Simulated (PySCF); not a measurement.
The gradient vanishes at this geometry of ethanethiol (point group C1).

```xyz
9

C     -0.8173     0.5281     0.0516
C      0.1153    -0.6602    -0.1438
S      1.7329    -0.4991     0.7120
H     -1.7866     0.3474    -0.4435
H     -0.3864     1.4462    -0.3795
H     -1.0009     0.7137     1.1207
H     -0.3213    -1.5764     0.2842
H      0.2924    -0.8619    -1.2116
H      2.1701     0.5737     0.0113
```
Charge 0, spin multiplicity 1.

Problem. Is this stationary point a minimum or a saddle point for B3LYP-D3(BJ)/def2-SVP, restricted, density fitting in PySCF? Give the evidence from the Hessian.

Solution. Minimum. Vibrational wavenumbers (cm⁻¹): 222, 268, 333, 656, 737, 875, 987, 1064, 1116, 1267, 1294, 1395, 1455, 1463, 1473, 2658, 3024, 3056, 3099, 3108, 3128. Grid noise in these wavenumbers is a few cm⁻¹.
